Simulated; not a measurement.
**How far each method lies from full CI for HAlN, quartet**

Geometry: that of the HAlN, doublet, kept fixed. The doublet lies 2.7 eV lower here.

| atom | x (Å) | y (Å) | z (Å) |
| --- | --- | --- | --- |
| Al | 0.0000 | 0.0000 | 0.0508 |
| N | 0.0000 | 0.0000 | -1.6818 |
| H | 0.0000 | 0.0000 | 1.6309 |

Basis 6-31G. Only valence electrons are correlated (noble-gas cores frozen), which leaves 9 electrons in 18 orbitals. Prefix R: restricted or restricted open-shell reference; prefix U: unrestricted. Active spaces: valence = (9e, 9o) chosen from the atoms' valence shells.

Full CI is exact within this basis and frozen core; it isn't the basis-set limit. The frozen core follows each run's orbitals, which can shift R against U totals by a few meV.

Coupled cluster chose its determinant by a search with trial CCSD, here up to 0.17 eV above the lowest Hartree–Fock solution of its kind, and MP2 stands on that determinant too.

* UHF ⟨S²⟩: 3.768
* ⟨S²⟩ of the determinant under UCCSD: 3.769
* T1 diagnostic (RCCSD): 0.0275
* largest doubles amplitude (RCCSD): 0.075
* T1 diagnostic (UCCSD): 0.0215

```csv
level,E − E(full CI) (kJ/mol),share of correlation (%),wall time
RMP2,70.1,76.64,–
UMP2,68.8,77.08,–
RCCSD,9.4,96.86,–
UCCSD,8.9,97.05,–
RCCSD(T),2.5,99.16,2.7 s
UCCSD(T),2.6,99.14,2.9 s
BCCD(T),2.8,99.07,2.6 s
RCCSDT,0.5,99.83,–
UCCSDT,0.4,99.85,–
RCCSDT(Q),0.1,99.98,6.5 s
UCCSDT(Q),-0.1,100.03,6 s
RCCSDTQ,0.0,100.00,44 s
UCCSDTQ,-0.1,100.03,43 s
CASSCF (valence space),144.1,51.97,–
NEVPT2 (valence space),40.7,86.43,3.2 s
MRCISD (valence space),12.7,95.77,–
MRCISD+Q (valence space),9.1,96.96,6 s
```

The correlation energy at full CI, counted from the determinant under the R cluster runs, is -3.110 eV. That run took 3.4 min on 1 thread of Intel Xeon Platinum 8175M, shared host over 3,801,728 determinants.

Run but not shown, since their state, orbitals or frozen core can't be matched to the reference's or they repeat it: RHF, UHF, CISD, CISDTQ.

Times hold each run's SCF and search for its determinant on a shared host, so for small cases they say little of a method's own cost; they ran on 1 thread of Intel Xeon Platinum 8175M.

The full-CI state has the irrep A2 of C2v, in the program's axes (one component, if the state is degenerate).

Natural occupations of full CI about the gap: 1.980 1.958 1.936 0.997 0.997 0.972 0.041 0.041 0.025 0.023; effectively unpaired electrons, Σ n²(2−n)², 3.04.
